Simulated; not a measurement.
C5H9N can be A, `CCCCC#N`, or B, `C1=CCNCC1`.

Isolated molecules relaxed with PBE0-D4/def2-TZVP; ΔE leaves out vibrations. CBS: MP2 limit from def2 TZ/QZ plus the TZ coupled-cluster correction, frozen cores. DFT in def2-TZVPP. B3LYP here is the variant with VWN-RPA as its local correlation; programs differ in this. Each species was taken in one conformer, which may not be the lowest.

Question: Which isomer does CCSD(T)/CBS put lower? Give the gap. (Best estimate.)

Answer: Computed: A, by 57.0 kJ/mol.

Question: Give E(B) − E(A) in kJ/mol with BLYP-D4, HF/def2-TZVPP, CCSD(T)/def2-SVP, B3LYP-D4, r2SCAN-D4, CCSD(T)/def2-TZVPP, B2PLYP. (Estimate.)

Answer: The calculation gave: BLYP-D4 62.9, HF/def2-TZVPP 80.6, CCSD(T)/def2-SVP 69.5, B3LYP-D4 55.1, r2SCAN-D4 47.9, CCSD(T)/def2-TZVPP 64.3, B2PLYP 69.6. None reverses the order clearly.

Question: Does the order hold for the free energy at 298.15 K (harmonic terms from PBE0-D4)? (Best estimate.)

Answer: the program gave: Yes: G(B) − G(A) = +73.8 kJ/mol, for one conformer each.

Largest T1 diagnostic: 0.011.

From PBE to PBE0 (25 % exact exchange), in def2-TZVPP and without D4, E(B) − E(A) moves by −8.3 kJ/mol. In def2-TZVPP, CCSD(T) changes the Hartree–Fock value by −16.4 kJ/mol (the triples alone add −1.0 kJ/mol) and MP2 changes it by −10.2 kJ/mol.

Wall times of runs on species here (15 atoms): PBE0-D4/def2-TZVPP single point (2 runs), 2 to 2.6 s each; CCSD(T)/def2-SVP single point (2 runs), 1.7 to 3.5 s each; CCSD(T)/def2-TZVPP single point (2 runs), 4.6 to 5.5 s each; PBE0-D4/def2-TZVP vibrational analysis (2 runs), 99 s to 1.8 min each. They ran on one NVIDIA H100 GPU, with 2 threads of AMD EPYC 7R13. The hosts and some GPUs were shared, and the program was a development build.
